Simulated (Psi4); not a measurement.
# revPBE/def2-SVPD run of BH2ClO (SMILES OBCl)

What is the vertical singlet–triplet gap of BH2ClO at revPBE/def2-SVPD? 

The calculation is run with Psi4 1.11.

2 further runs of the same task are left out: 2 that didn't finish.

### 1 Starting point

BH2ClO has 5 atoms, charge 0, and is taken as a singlet. SMILES: `OBCl`. The coordinates come from a PBE0-D4/def2-TZVP relaxation. This is one conformer, not always the lowest.

Bond lengths: O1–B2 1.340 Å, B2–Cl3 1.766 Å, O1–H4 0.963 Å, B2–H5 1.189 Å. Angles: O1–B2–Cl3 121.0°, O1–B2–H5 119.8°, Cl3–B2–H5 119.2°, B2–O1–H4 113.9°.

### 2 Energy and gradient at revPBE/def2-SVPD

job.py

```python
import psi4

psi4.set_memory(1600000000)
psi4.set_num_threads(1)
psi4.core.set_output_file('bclh2o.out', False)

molecule = psi4.geometry("""
O     -0.863300    -0.618600    -0.002900
B      0.379000    -0.137200     0.137900
Cl     0.788600     1.496000    -0.395300
H     -1.477700     0.001200    -0.409700
H      1.223300    -0.815100     0.628600
symmetry c1
no_reorient
no_com
""")

psi4.set_options({
    'puream': True,
    'e_convergence': 1e-09,
    'd_convergence': 1e-08,
    'scf_type': 'pk',
    'dft_radial_points': 99,
    'dft_spherical_points': 590,
})

e_tot, wfn = psi4.gradient('revpbe/def2-SVPD', molecule=molecule, return_wfn=True)
print('gradient / Eh bohr^-1')
print(e_tot.np.round(6))
print(f'energy = {wfn.energy():.10f} Eh')
```

The run is started by

```sh
$ python job.py
```

bclh2o.out:

```text
[...]
  Running in c1 symmetry.
[...]
  Nuclear repulsion =   84.721670096920306
[...]
  Multiplicity = 1
[...]
  Nalpha       = 16
  Nbeta        = 16
[...]
    Number of basis functions: 86
[...]
   @RKS iter   1:  -561.00880166879460   -8.20869e-02   8.54624e-03 DIIS/ADIIS
[...]
   @RKS iter  11:  -561.24347223687550   -4.88853e-12   5.11137e-09 DIIS
[...]
    Orbital Energies [Eh]
    ---------------------
    Doubly Occupied:
       1A   -100.674788     2A    -18.824522     3A     -9.195333
       4A     -7.017477     5A     -7.012092     6A     -7.010242
       7A     -6.597817     8A     -0.966893     9A     -0.769555
      10A     -0.542754    11A     -0.433016    12A     -0.394431
      13A     -0.361691    14A     -0.318683    15A     -0.301352
      16A     -0.286204
[...]
  @RKS Final Energy:  -561.24347223687550
   => Energetics <=
    Nuclear Repulsion Energy =             84.7216700969203060
    One-Electron Energy =                -940.8651817642844435
    Two-Electron Energy =                 336.4128451504664099
    DFT Exchange-Correlation Energy =     -41.5128057199778056
    Empirical Dispersion Energy =           0.0000000000000000
    VV10 Nonlocal Energy =                  0.0000000000000000
    Total Energy =                       -561.2434722368755047
[...]
 Multipole Moments:
 ------------------------------------------------------------------------------------
     Multipole            Electronic (a.u.)      Nuclear  (a.u.)        Total (a.u.)
 ------------------------------------------------------------------------------------
 L = 1.  Multiply by 2.5417464519 to convert [e a0] to [Debye]
 Dipole X            :        -15.8031086           15.3831266           -0.4199820
 Dipole Y            :        -35.8151910           35.8732380            0.0580470
 Dipole Z            :         10.8920254          -11.0263630           -0.1343376
 Magnitude           :                                                    0.4447482
[...]
  -Total Gradient:
     Atom            X                  Y                   Z
    ------   -----------------  -----------------  -----------------
       1        0.006719036955     0.012681741889    -0.003202873397
       2       -0.005211608637     0.000656714356    -0.001636548180
       3       -0.003332345450    -0.011126658644     0.003486642267
       4        0.008246979012    -0.007045644364     0.004960643192
       5       -0.006435631945     0.004819377648    -0.003605792818
[...]
```

Standard output:

```text
gradient / Eh bohr^-1
[[ 0.006719  0.012682 -0.003203]
 [-0.005212  0.000657 -0.001637]
 [-0.003332 -0.011127  0.003487]
 [ 0.008247 -0.007046  0.004961]
 [-0.006436  0.004819 -0.003606]]
energy = -561.2434722369 Eh
```

Run time: 10 s. Hardware: 1 thread of Intel Xeon 6975P-C (Granite Rapids), shared host; peak memory 0.96 GiB.

### 3 The triplet

input.json

```json
{
  "schema_name": "qcschema_input",
  "schema_version": 1,
  "molecule": {
    "schema_name": "qcschema_molecule",
    "schema_version": 2,
    "symbols": ["O", "B", "Cl", "H", "H"],
    "geometry": [-1.63140056, -1.16898458, -0.00548021, 0.7162062, -0.25927042, 0.26059323, 1.49023802, 2.82703028, -0.74700874, -2.79244829, 0.00226767, -0.77422079, 2.31170197, -1.54031576, 1.18788184],
    "molecular_charge": 0,
    "molecular_multiplicity": 3,
    "fix_symmetry": "c1"
  },
  "driver": "gradient",
  "model": {
    "method": "revpbe",
    "basis": "def2-SVPD"
  },
  "keywords": {
    "reference": "uks",
    "puream": true,
    "e_convergence": 1e-09,
    "d_convergence": 1e-08,
    "scf_type": "pk",
    "dft_radial_points": 99,
    "dft_spherical_points": 590,
    "maxiter": 200
  }
}
```

The run is started by

```sh
$ psi4 --qcschema input.json -n 1 --memory 1600MB
```

stdout:

```text
[...]
  Running in c1 symmetry.
[...]
  Nuclear repulsion =   84.721670250700868
[...]
  Multiplicity = 3
[...]
  Nalpha       = 17
  Nbeta        = 15
[...]
    Number of basis functions: 86
[...]
   @UKS iter   1:  -560.57118762485322    3.55527e-01   1.04902e-02 DIIS/ADIIS
[...]
   @UKS iter  64:  -561.00786988110110   -2.34195e-11   3.03516e-09 DIIS
[...]
   @S^2 Observed:                2.003107057E+00
[...]
    Orbital Energies [Eh]
    ---------------------
    Alpha Occupied:
       1A   -100.731323     2A    -18.818002     3A     -9.248519
       4A     -7.074335     5A     -7.066659     6A     -7.061320
       7A     -6.547367     8A     -0.964065     9A     -0.811272
      10A     -0.540721    11A     -0.455174    12A     -0.410085
      13A     -0.373554    14A     -0.343054    15A     -0.331240
      16A     -0.323238    17A     -0.070570
    Alpha Virtual:
      18A     -0.024857    19A      0.007474    20A      0.023482
      21A      0.049257    22A      0.055115    23A      0.069513
      24A      0.072454    25A      0.099093    26A      0.104966
[...]
  @UKS Final Energy:  -561.00786988110110
   => Energetics <=
    Nuclear Repulsion Energy =             84.7216702507008677
    One-Electron Energy =                -940.1037460374013790
    Two-Electron Energy =                 335.8504417898386691
    DFT Exchange-Correlation Energy =     -41.4762358842392800
    Empirical Dispersion Energy =           0.0000000000000000
    VV10 Nonlocal Energy =                  0.0000000000000000
    Total Energy =                       -561.0078698811011009
[...]
 Multipole Moments:
 ------------------------------------------------------------------------------------
     Multipole            Electronic (a.u.)      Nuclear  (a.u.)        Total (a.u.)
 ------------------------------------------------------------------------------------
 L = 1.  Multiply by 2.5417464519 to convert [e a0] to [Debye]
 Dipole X            :          0.9653309           -1.3289311           -0.3636002
 Dipole Y            :          2.5372998           -2.0113007            0.5259990
 Dipole Z            :         -0.7363527            0.4375798           -0.2987729
 Magnitude           :                                                    0.7057941
[...]
  -Total Gradient:
     Atom            X                  Y                   Z
    ------   -----------------  -----------------  -----------------
       1        0.076846927344     0.033919666598    -0.003337587172
       2       -0.035848270728    -0.022336390009    -0.004931391159
       3       -0.017250544367    -0.024339861654     0.003722228885
       4        0.005990751267     0.001039872286     0.010743296152
       5       -0.029752306787     0.011702432405    -0.006194635707
[...]
```

The result, in JSON:

```text
{
 "driver": "gradient",
 "model": {
  "method": "revpbe",
  "basis": "def2-SVPD"
 },
 "success": true,
 "return_result": [0.07684692734359239, 0.03391966659750356, -0.003337587171858128, -0.03584827072848204, -0.022336390009278582, -0.0049313911591758325, -0.017250544367423945, -0.024339861654221973, 0.0037222288852570284, 0.00599075126654508, 0.0010398722857608567, 0.010743296151710963, -0.029752306787139943, 0.011702432404602878, -0.006194635706726112],
 "properties": {
  "calcinfo_nbasis": 86,
  "calcinfo_nmo": 86,
  "calcinfo_nalpha": 17,
  "calcinfo_nbeta": 15,
  "calcinfo_natom": 5,
  "nuclear_repulsion_energy": 84.72167025070087,
  "return_energy": -561.0078698811011,
  "return_gradient": [0.07684692734359239, 0.03391966659750356, -0.003337587171858128, -0.03584827072848204, -0.022336390009278582, -0.0049313911591758325, -0.017250544367423945, -0.024339861654221973, 0.0037222288852570284, 0.00599075126654508, 0.0010398722857608567, 0.010743296151710963, -0.029752306787139943, 0.011702432404602878, -0.006194635706726112],
  "scf_one_electron_energy": -940.1037460374014,
  "scf_two_electron_energy": 335.85044178983867,
  "scf_xc_energy": -41.47623588423928,
  "scf_dipole_moment": [-0.36360016691539665, 0.5259990284752565, -0.29877287321762824],
  "scf_total_energy": -561.0078698811011,
  "scf_total_gradient": [0.07684692734359239, 0.03391966659750356, -0.003337587171858128, -0.03584827072848204, -0.022336390009278582, -0.0049313911591758325, -0.017250544367423945, -0.024339861654221973, 0.0037222288852570284, 0.00599075126654508, 0.0010398722857608567, 0.010743296151710963, -0.029752306787139943, 0.011702432404602878, -0.006194635706726112],
  "scf_iterations": 64
 }
}
```

It took 52 s on 1 thread of Intel Xeon 6975P-C (Granite Rapids), shared host; peak memory 0.97 GiB.

### 4 Summary of results

Level: revPBE/def2-SVPD.

| quantity | value |
| --- | --- |
| singlet: total energy | -561.24347 Eh |
| singlet: dipole moment | 1.13 D |
| singlet: HOMO energy | -7.79 eV |
| singlet: LUMO energy | -1.45 eV |
| singlet: HOMO–LUMO gap | 6.34 eV |
| singlet: largest force on an atom | 0.756 eV/Å |
| triplet: total energy | -561.00787 Eh |
| triplet: dipole moment | 1.79 D |
| triplet: HOMO energy (highest over α and β) | -1.92 eV |
| triplet: ⟨S²⟩ | 2.003 |
| triplet: largest force on an atom | 4.323 eV/Å |
| vertical energy of the triplet above the singlet | 6.411 eV |

**Reading.** At this shape the triplet lies 6.41 eV (148 kcal/mol) above the singlet. The largest force (singlet) is 0.76 eV/Å: the shape isn't a stationary point for this species at this level.
